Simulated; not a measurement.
Reaction: SiH3 (SMILES [SiH3], doublet) → SiH3+ (parent SMILES [SiH3], singlet) + e-
Each species at its own B3LYP-D3(BJ)/def2-TZVP minimum.

Total energies in hartree. Open shells are spin-unrestricted; no spin-orbit coupling. Correlated methods leave the cores frozen. No relativity.

```csv
species,HF/cc-pV(T+d)Z,CCSD(T)/cc-pV(T+d)Z,HF/cc-pV(Q+d)Z,CCSD(T)/cc-pV(Q+d)Z,CCSDT(Q)/cc-pV(Q+d)Z
"1: SiH3 (SMILES [SiH3], doublet)",-290.64257,-290.78856,-290.64619,-290.79897,-290.79987
"2: SiH3+ (parent SMILES [SiH3], singlet)",-290.36404,-290.49301,-290.36770,-290.50251,-290.50307
```

Q: Work out the adiabatic ionisation energy (0 K, harmonic B3LYP-D3(BJ) zero-point energies) in eV: take Hartree-Fock from cc-pV(Q+d)Z, extrapolate the CCSD(T) correlation energy as X^-3 (X = 3, 4), and add CCSDT(Q) - CCSD(T) in cc-pV(Q+d)Z. The further terms named in the bracket sum to +0.00092 hartree. 1 hartree = 27.211 eV.

A: 
Species 1: correlation (64·(-0.15278) - 27·(-0.14599))/37 = -0.15773; step -0.00090; E1 = -290.64619 + (-0.15773) + (-0.00090) = -290.80482
Species 2: correlation (64·(-0.13481) - 27·(-0.12897))/37 = -0.13907; step -0.00056; E2 = -290.36770 + (-0.13907) + (-0.00056) = -290.50733
-1·E1 +1·E2 +0.00092 = 0.29841 hartree = 8.12 eV. Measured: 8.14 eV (CCCBDB table in ASE). The composite differs from it by -0.02 eV; core, relativistic and spin-orbit terms are not in it.
